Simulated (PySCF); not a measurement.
**One shape, several levels: doublet [O2]−**

We compute a comparison of 6 runs (U-revPBE/aug-cc-pVTZ, U-wB97M-V/aug-cc-pVTZ, UB2PLYP/aug-cc-pVTZ, UB3LYP/aug-cc-pVTZ, UBHLYP/aug-cc-pVTZ, UM06-2X/aug-cc-pVTZ) of doublet [O2]−. The job is set up through a Python script.

The calculation is run with PySCF 2.14.0.

8 further runs of the same task are left out: 1 that didn't finish, 7 set aside as unsound or not needed. Runs told in other sessions of the task aren't counted.

### Step 1. The molecule

[O2]− has 2 atoms, charge -1, and is taken as a doublet. As SMILES of the parent species, `O=O`. The shape is that of a GFN2-xTB optimisation. That shape belongs to the parent species and isn't relaxed for this state.

Bond lengths: O1–O2 1.210 Å.

### Step 2. A single-point energy at U-revPBE/aug-cc-pVTZ (run 1)

File job.py:

```python
from pyscf import gto, dft

system = gto.M(
    atom='''
O      0.516930    -0.167240     0.266250
O     -0.516930     0.167240    -0.266250
''',
    verbose=3,
    basis='aug-cc-pvtz',
    charge=-1,
    spin=1,
    max_memory=1860,
)

myscf = dft.UKS(system, xc='revpbe')
myscf.grids.level = 5
myscf.conv_tol = 1e-10
myscf.kernel()
if not myscf.converged:
    myscf = myscf.newton().run(myscf.mo_coeff, myscf.mo_occ)

e_tot = myscf.e_tot
print('E = %.10f Eh' % e_tot)
```

Command:

```
OMP_NUM_THREADS=1 python job.py
```

Output:

```text
converged SCF energy = -150.345413619318  <S^2> = 0.75348627  2S+1 = 2.0034832
E = -150.3454136193 Eh
```

Wall time 5.7 s (1 thread of Intel Xeon 6975P-C (Granite Rapids), shared host); peak memory 0.43 GiB.

### Step 3. The energy at U-wB97M-V/aug-cc-pVTZ (run 2)

File calc.py:

```python
from pyscf import gto, dft

system = gto.M(
    atom='''
O      0.976856    -0.316038     0.503140
O     -0.976856     0.316038    -0.503140
''',
    max_memory=1860,
    verbose=3,
    spin=1,
    basis='aug-cc-pvtz',
    unit='bohr',
    charge=-1,
)

mf = dft.UKS(system, xc='wb97m-v')
mf.conv_tol = 1e-10
mf.grids.level = 5
mf.nlcgrids.level = 1
mf.kernel()
if not mf.converged:
    mf = mf.newton().run(mf.mo_coeff, mf.mo_occ)

e_tot = mf.e_tot
print('Final energy', e_tot)
```

Command:

```
OMP_NUM_THREADS=1 python calc.py
```

Output:

```text
WARN: HOMO -0.236284478034622 >= LUMO -0.236284478034623

converged SCF energy = -150.344050788967  <S^2> = 0.75499811  2S+1 = 2.0049919
Final energy -150.34405078896742
```

It took 18 s on 1 thread of Intel Xeon 6975P-C (Granite Rapids), shared host; peak memory 0.48 GiB.

Runs 3 to 5 aren't shown in full; the table further down has their settings and results.

### Step 4. A single-point energy at UM06-2X/aug-cc-pVTZ (run 6)

File run.py:

```python
from pyscf import gto, dft

mol = gto.Mole()
mol.atom = '''
O        0.516930      -0.167240       0.266250
O       -0.516930       0.167240      -0.266250
'''
mol.spin = 1
mol.verbose = 3
mol.max_memory = 1860
mol.basis = 'aug-cc-pvtz'
mol.charge = -1
mol.build()

calc0 = dft.UKS(mol, xc='m06-2x')
calc0.conv_tol = 1e-10
calc0.grids.level = 5
calc0.kernel()
if not calc0.converged:
    calc0 = calc0.newton().run(calc0.mo_coeff, calc0.mo_occ)

e_final = calc0.e_tot
print(f'total energy: {e_final:.8f} hartree')
```

Command:

```
OMP_NUM_THREADS=1 python run.py
```

Output:

```text
converged SCF energy = -150.324717238034  <S^2> = 0.75725679  2S+1 = 2.0072437
total energy: -150.32471724 hartree
```

Run time: 11 s. Hardware: 1 thread of Intel Xeon 6975P-C (Granite Rapids), shared host; peak memory 0.48 GiB.

### Step 5. The series

```tsv
run	level	nlc grid	frozen core orbitals	energy (Eh)	HOMO energy (eV)	LUMO energy (eV)	⟨S²⟩	wall time
1	U-revPBE/aug-cc-pVTZ	–	–	-150.345414	4.31	4.68	0.753	5.7 s
2	U-wB97M-V/aug-cc-pVTZ	1	–	-150.344051	0.39	6.43	0.755	18 s
3	UB2PLYP/aug-cc-pVTZ	–	2	-150.292030	1.39	6.36	0.763	6.9 s
4	UB3LYP/aug-cc-pVTZ	–	–	-150.387130	2.99	5.71	0.756	6.6 s
5	UBHLYP/aug-cc-pVTZ	–	–	-150.304966	1.35	6.26	0.762	6.3 s
6	UM06-2X/aug-cc-pVTZ	–	–	-150.324717	1.37	5.93	0.757	11 s
```

### Step 6. Outcome

```
                                 quantity          value
                      run 6: total energy  -150.32472 Eh
run 6: HOMO energy (highest over α and β)        1.37 eV
 run 6: LUMO energy (lowest over α and β)        5.93 eV
                              run 6: ⟨S²⟩          0.757
```

Totals of different functionals can't be ranked against each other. In all runs the HOMO lies above zero, from self-interaction, a short basis or an electron that isn't bound. All runs together took 55 s, the longest 18 s.
